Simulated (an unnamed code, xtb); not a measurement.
Pulling on the O1–O2 bond in H2O2 (SMILES OO) (multiplicity 1 held, fragments rigid). Energies count from the point at 1.450 Å.
Geometry at that point (charge 0, multiplicity 1):
```xyz
4

O     -0.61558    -0.05789     0.38316
O      0.61563    -0.05429    -0.38361
H     -1.19250     0.44901    -0.20607
H      1.19210     0.44842     0.20964
```

R- and RO- levels are restricted; in cc, def2 and unpolarised 6-31G sets they are followed outwards from rest. Unrestricted levels (U-) break spin symmetry where that is lower. Active spaces are followed from a long bond inwards. Left out are points that failed, MP2 points that dive below the minimum, coupled-cluster points behind a jump of the amplitudes or a sharp parting from full CI or MRCI, small-basis points behind a change of solution, and semi-empirical points at long bonds. Levels need not reach the same state.

Frozen-core correlation.

Codes used: unnamed code (Gaussian orbitals); xtb for the GFN methods. Values without a source in brackets are computed. The GFN methods have no spin term and hold the electronic entropy of 300 K.

Energies in kcal/mol.

| R (Å) | GFN2-xTB | R-HF/cc-pVDZ | U-HF/cc-pVDZ | R-MP2/cc-pVDZ | R-SCS-MP2/cc-pVDZ | FIC-MRCISD+Q on CASSCF(6,4)/cc-pVDZ |
|---|---|---|---|---|---|---|
| 1.160 | 46.8 | 43.3 | 43.3 | 54.0 | 55.0 | 55.1 |
| 1.305 | 6.7 | 3.9 | 3.9 | 9.5 | 10.1 | 10.4 |
| 1.450 | 0.0 | 0.0 | 0.0 | 0.0 | 0.0 | 0.0 |
| 1.595 | 9.5 | 11.7 | 6.9 | 5.6 | 4.9 | 3.8 |
| 1.741 | 25.9 | 29.7 | 5.1 | 17.0 | 15.4 | 12.4 |
| 1.958 | 53.1 | 59.4 | 0.1 | 35.6 | 32.5 | 24.9 |
| 2.176 | 76.7 | 87.3 | -2.7 | 50.7 | 45.7 | 33.8 |
| 2.538 | 102.6 | 125.6 | -3.8 | 63.1 | 54.2 | 41.1 |
| 2.901 | 114.7 | 153.8 | -3.7 | 58.8 | 44.7 | 43.8 |
| 3.336 | 119.3 | 176.9 | -3.3 | 36.5 | 14.8 | 45.0 |
| 3.916 | 121.0 | 194.7 | -2.8 | left out | left out | 45.6 |
| 4.641 | 121.1 | 205.1 | -2.6 | left out | left out | 45.8 |

Doubts at one or more of the structures used: a restricted determinant that unrestricted orbitals would lower (R-HF/cc-pVDZ, R-MP2/cc-pVDZ, R-SCS-MP2/cc-pVDZ); a spin-contaminated determinant (U-HF/cc-pVDZ); active orbitals that take no part (FIC-MRCISD+Q on CASSCF(6,4)/cc-pVDZ).

The unnamed code is a quantum-chemistry and plane-wave program.
